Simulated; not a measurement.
# How the surface energy (computed: mean of the (100), (110) and (111) faces) of bcc Cs moves with the method

No measured value is used here.

```json
[
 {"level (code)": "LDA", "value (J/m²)": "0.10"},
 {"level (code)": "PBE", "value (J/m²)": "0.07"},
 {"level (code)": "r²SCAN", "value (J/m²)": "0.08"},
 {"level (code)": "HSE06", "value (J/m²)": "0.07"}
]
```

Computed faces are unreconstructed. HSE06: exact exchange on metals is sensitive to the k mesh and can open a false gap. Values are at the level's own equilibrium cell; HSE06 at the r²SCAN cell. The program's density-functional and Hartree–Fock values are scalar-relativistic unless marked +SOC, with PAW data made under PBE.

The program is a code for electronic structure.
